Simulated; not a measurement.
Two structures of C3H7Cl, singlet, reached by relaxing down either side of one saddle point (PBE0-D4/def2-TZVP). Energies are electronic, without zero-point energy. Basis: def2-TZVPP and def2-QZVPP; cores frozen in the correlated methods. Extrapolation: Hartree–Fock as exp(−7.88 √X), correlation as X^−2.97. First:

```xyz
11
angstrom
Cl -1.5911 0.0197 1.4498
C -0.0426 -0.1515 0.5406
C -0.2428 -1.1143 -0.6060
H 0.6513 -0.5727 1.2699
C 0.4290 1.2140 0.0996
H 0.5538 1.8838 0.9510
H 1.3910 1.1212 -0.4129
H -0.2872 1.6632 -0.5917
H -0.9751 -0.7212 -1.3145
H 0.7048 -1.2572 -1.1336
H -0.5913 -2.0847 -0.2518
```

Second:

```xyz
11
angstrom
Cl -2.5893 0.9998 1.1336
C 0.6472 -0.1856 0.2810
C 0.0644 -1.1966 -0.6424
H 0.9703 -0.5516 1.2540
C 0.7894 1.1082 0.0089
H 1.2259 1.7937 0.7261
H 0.4890 1.5207 -0.9498
H -1.3331 0.9273 0.8188
H -0.2280 -0.7505 -1.5944
H 0.7817 -1.9989 -0.8397
H -0.8177 -1.6662 -0.1960
```

Question: Which bonds change from the first to the second?

Answer: C₃H₇Cl (CC(C)Cl) → C₃H₆ (C=CC) + HCl; bonds formed: Cl1–H8; bonds broken: Cl1–C2, C5–H8.

Question: Give the saddle point's structure and its height above each. (Judge from chemistry; the value comes from the calculation.)

Answer: By the calculation: 239.3 kJ/mol above the first and 162.8 kJ/mol above the second (CCSD(T) at an estimated basis limit (MP2 extrapolated from triple and quadruple zeta, plus CCSD(T) − MP2 in triple zeta)).
```tsv
atom	x (Å)	y (Å)	z (Å)
Cl1	-2.0886	0.5167	1.1811
C2	0.3135	-0.1636	0.3801
C3	-0.0487	-1.1885	-0.6057
H4	0.4552	-0.4809	1.4076
C5	0.5595	1.1724	0.0532
H6	1.1306	1.7782	0.7481
H7	0.6075	1.4420	-0.9969
H8	-0.6238	1.2940	0.4239
H9	-0.5035	-0.7513	-1.4942
H10	0.8950	-1.6662	-0.9129
H11	-0.6969	-1.9528	-0.1842
```

No T1 diagnostic of these runs exceeds 0.023.

For scale, one of the runs: CCSD(T)/def2-TZVPP, 233 basis functions, launched by `dft run in.yaml --threads 4 --pin off --events-out ev --progress --plain --max-ram 9574MiB`. The run took 78 s on 4 CPU threads of an Arm Neoverse V2 (shared host), with 4.2 GiB of host memory at its peak.
